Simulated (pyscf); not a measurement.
Routes from HO–AlH₂ + HCl

Candidate steps break at most two bonds and form at most two. Each was searched with GFN2-xTB (tblite) first. Structures and frequencies: ωB97X-D3(BJ)/def2-SVP in PySCF. Energies: ωB97M-D3(BJ)/def2-TZVP, eV, from the separated reactants, singlet surface; ΔG‡ with ideal gas, 1 atm, RRHO with modes under 100 cm⁻¹ raised to 100, one conformer, R ln 2 for chiral ones without a mode under 150 cm⁻¹.

```
products                        type    ΔE‡     ΔE  ΔG‡ 298 K  ΔG‡ 900 K  ν‡ (cm⁻¹)
--------------  --------------------  -----  -----  ---------  ---------  ---------
HO–AlH–Cl + H₂  four-centre exchange  -0.01  -1.56       0.39       1.25       652i
HO–AlH₂ + HCl   four-centre exchange   0.90   0.00       1.33       2.20       952i
```

Row 1: On the reactant side the descent ends in an adduct with a Al–Cl contact, 0.32 eV under the separated species and 0.21 eV under the saddle at ωB97X-D3(BJ)/def2-TZVP. Row 2: The hydrogen of the OH group and that of HCl change places, so the products are the same species as the reactants. On the reactant side the descent ends in a complex, 0.29 eV under the separated species and 1.22 eV under the saddle at ωB97X-D3(BJ)/def2-TZVP. On the product side the descent ends in a complex, 0.29 eV under the separated species and 1.22 eV under the saddle at ωB97X-D3(BJ)/def2-TZVP. 

Plain bond fissions and candidates not yet searched are not listed, and one of them may be faster. Each barrier is that of the saddle found; lower ones may exist.
